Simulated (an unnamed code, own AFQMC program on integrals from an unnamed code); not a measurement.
## The Al3–F4 bond of CH₅AlFN, singlet, worked out

```yaml
atoms:
  - { symbol: C, position_ang: [-0.2414, 0.6727, -1.0650] }
  - { symbol: N, position_ang: [-0.4855, -0.2859, -0.0102] }
  - { symbol: Al, position_ang: [0.5482, -0.7388, 1.3484] }
  - { symbol: F, position_ang: [2.0282, 0.0197, 1.4793] }
  - { symbol: H, position_ang: [-0.9864, 1.4895, -1.0789] }
  - { symbol: H, position_ang: [0.7453, 1.1408, -0.9288] }
  - { symbol: H, position_ang: [-0.2429, 0.2103, -2.0693] }
  - { symbol: H, position_ang: [-1.3900, -0.7393, -0.1031] }
  - { symbol: H, position_ang: [0.1130, -1.8154, 2.4104] }
```

The molecule and both fragments are relaxed with PBE0/def2-SVP; the fragments keep their bonds.

Basis def2-TZVP. Noble-gas cores (and the filled d shells of Ga–Kr and In–Xe) are frozen. The unnamed code and our own AFQMC program on the same integrals; the CISD trial comes from CCSD amplitudes, and released means the phaseless constraint is let go. Error bars are statistical, one sigma.

Total energies in eV. CBS is CCSD(T) at the limit of def2-TZVPP/QZVPP (extrapolated itself); the highest rung of each member is named.

Cautions: CH₅AlFN (singlet): the released value is read at 0.60 1/Eh with a noise of 12 meV, more than in the cases checked (meV from the phaseless value at times in 1/Eh: 0 ± 7 at 0.20, -9 ± 9 at 0.40, -12 ± 12 at 0.60); CH₅AlN (doublet): the released value is read at 1.00 1/Eh (meV from the phaseless value at times in 1/Eh: -8 ± 5 at 0.24, -14 ± 7 at 0.50, -2 ± 6 at 1.00).

| member | count | CCSD(T)/def2-TZVP | highest rung in def2-TZVP | which | CCSD(T)/CBS |
| --- | --- | --- | --- | --- | --- |
| CH₅AlN, doublet | +1 | -9188.2682 | -9188.3008 ± 0.0065 | released AFQMC | -9190.3547 |
| F (doublet) | +1 | -2710.9359 | -2710.9439 | CCSDTQ | -2712.1062 |
| CH₅AlFN, singlet | -1 | -11906.0432 | -11906.0871 ± 0.0123 | released AFQMC | -11909.5286 |

Question: Work out the best estimate of the bond energy: the CCSD(T)/CBS difference plus the step from CCSD(T) to the highest rung.

Answer: Sums with the counts: CCSD(T)/CBS 7.0677 eV, highest rung 6.8424 eV, CCSD(T)/def2-TZVP 6.8391 eV. The step is 6.8424 − 6.8391 = 0.0033 eV, so the best estimate is 7.0677 + (0.0033) = 7.0710 eV, with sampling noise 0.014 eV. The step is under twice that noise, so its sign is open. The basis set is worth 0.229 eV of it. Zero-point, core-correlation and spin–orbit terms aren't in it. Past Ne the Hartree–Fock part of each CBS total tends to overshoot, since the cores don't follow the formula; that largely cancels in the difference.

Best estimates are given only where the step beyond CCSD(T) is under 0.3 eV and no member's determinant is very poor (T1 over 0.05, or 0.07 for open shells, ⟨S²⟩ too high by 0.3, two states mixed), so the hardest cases are missing from such tables.

CCSDT and higher add their correlation energy to the determinant of the CCSD(T) run, since their own runs factorise the integrals more tightly (a shift of under 2 meV). Each member of a difference takes its own highest rung, so a best estimate needn't equal the limit plus the step of one row. Released energies are given only where the last usable release times agree within the noise; a slower fall can still hide under it.

Time and hardware: timed runs behind this (inputs of 8 to 9 atoms), on AMD EPYC 7R13 (Zen 3). For example: PBE/def2-TZVP in the unnamed code (2 runs), 3.8 to 6.5 s each on one thread; PBE0/def2-TZVP in the unnamed code (2 runs), 4.5 to 8 s each on one thread; CCSD(T)/def2-TZVP in the unnamed code (2 runs), 10 to 16 s each on one NVIDIA H100 GPU, with one thread. The times give a sense of scale, and aren't a controlled comparison. The hosts and some GPUs were shared with other jobs. The unnamed code was a development build.
